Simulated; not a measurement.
System: C2H, charge 0, multiplicity 2. It need not be the lowest isomer of its formula. SMILES: [CH][C]
Geometry from a B3LYP-D3(BJ)/def2-TZVP optimisation:
```xyz
3

H      0.0000     0.0000    -1.5362
C      0.0000     0.0000    -0.4720
C      0.0000     0.0000     0.7280
```
Charge 0, spin multiplicity 2.

Wanted: vertical ionisation energy (to the triplet state of charge +1; each state is the SCF solution reached for its spin; the UHF <S^2> is 2.14 for the triplet (pure: 2.00) and 1.11 for the doublet (pure: 0.75); for the doublet T1 is 0.062), in eV. Cores are frozen in the correlated levels unless marked. UHF or UKS for open shells. Spin-orbit coupling is left out. No relativistic terms. CBS marks a two-point X^-3 extrapolation of the correlation energy; Hartree-Fock from the larger set.

| level | program | vertical ionisation energy (eV) |
|---|---|---|
| SVWN5/def2-TZVPD | unnamed code | [?] |
| r2SCAN/def2-TZVPD | unnamed code | 11.48 |
| PBE0/def2-TZVPD | unnamed code | 11.54 |
| BHLYP/def2-TZVPD | unnamed code | [?] |
| wB97M-V/def2-TZVPD | unnamed code | 11.54 |
| CCSD/def2-SVPD | unnamed code | 11.48 |
| CCSD(T)/CBS(def2-TZVPPD,def2-QZVPPD) | unnamed code | [?] |

### Question
Fill in the missing entries.

### Answer

- SVWN5/def2-TZVPD, vertical ionisation energy (eV): 11.97
- BHLYP/def2-TZVPD, vertical ionisation energy (eV): 11.33
- CCSD(T)/CBS(def2-TZVPPD,def2-QZVPPD), vertical ionisation energy (eV): 11.75
